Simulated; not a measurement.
Job for the program: R-B3LYP/def2-TZVPPD on CH4 (SMILES C) with ghost functions, monomers drawn apart or pushed together. Files ending in .json are basis or fitting sets from the Basis Set Exchange.

Input:
```yaml
crystal:
  periodic: [false, false, false]
  atoms:
    - {symbol: C, position_ang: [0.01115426, -0.01386974, -0.44916871]}
    - {symbol: H, position_ang: [0.57465502, 0.14076704, 0.46940554]}
    - {symbol: H, position_ang: [0.58796746, 0.34760544, -1.29957537]}
    - {symbol: H, position_ang: [-0.19266256, -1.07662218, -0.57515471]}
    - {symbol: H, position_ang: [-0.93059133, 0.53087423, -0.39220906]}
basis:
  gaussian:
    orbitals: def2-TZVPPD.json
    ghost_atoms:
      - {symbol: C, position_ang: [-0.51989257, 0.01717617, 2.95603298]}
      - {symbol: C, position_ang: [0.50581928, 0.00248013, 3.79406733]}
      - {symbol: H, position_ang: [-0.91025950, -0.89234748, 2.51606807]}
      - {symbol: H, position_ang: [-1.01065804, 0.94005177, 2.67171913]}
      - {symbol: H, position_ang: [0.89672843, 0.91286578, 4.23230805]}
      - {symbol: H, position_ang: [0.99715908, -0.92068904, 4.07688450]}
hamiltonian:
  xc: {name: B3LYP}
scf: {lower_state_search: off}
```

The head of its log:

```
WARN dft: RAYON_NUM_THREADS=2 ignored (pool sized by the plan → 2); use --threads N
Functional definition: B3LYP
these checks for a lower state are left out or cut short: stability, starts, cluster_reference, orbital_swaps, neighbouring_geometries, increment
integrals: 0.10 GiB planned
930 factors; their error is unknown
mean field: 1.13 GiB planned
mean field evaluation 1: about -1097.5734 eV, gradient 5.0e1 eV
mean field evaluation 2: about -1095.3992 eV, gradient 5.4e1 eV
```

**Question.** Predict the final total energy.

**Answer.** -40.5392 hartree.
